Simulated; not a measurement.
A made-up structure of C₃N, doublet:

C1  (0.999, -0.876, 1.628)
C2  (0.357, -0.313, 0.583)
C3  (-0.371, 0.325, -0.605)
N4  (-0.985, 0.864, -1.607)
(Å)

It is relaxed with PBE-D4/def2-SVP and then PBE0-D4/def2-TZVP. Atoms count as bonded within 1.22 times the sum of their covalent radii (H–H: 0.88 Å). The end point is not checked to be a true minimum.

**Question.** Does its bonding change? (Judge from chemistry; the calculation decides.)

**Answer.** Computed: No: no bond forms or breaks.

Where it ends: The first stage lowers the energy by 1.31 eV in 7 steps. It ends as C₃N ([C][C][C][N]):
C1  (0.891, -0.781, 1.455)
C2  (0.319, -0.279, 0.521)
C3  (-0.331, 0.290, -0.540)
N4  (-0.879, 0.770, -1.436)
(Å)

Labels in which every atom is bracketed show which atoms are joined, not bond orders.

For scale, one of the runs: PBE0-D4/def2-TZVP relaxation, 124 basis functions, launched by `dft run in.yaml --threads 2 --pin off --events-out ev --progress --plain --max-ram 4352MiB`. Hardware: 2 CPU threads of an Arm Neoverse N1, shared host. Wall time about 100 s.
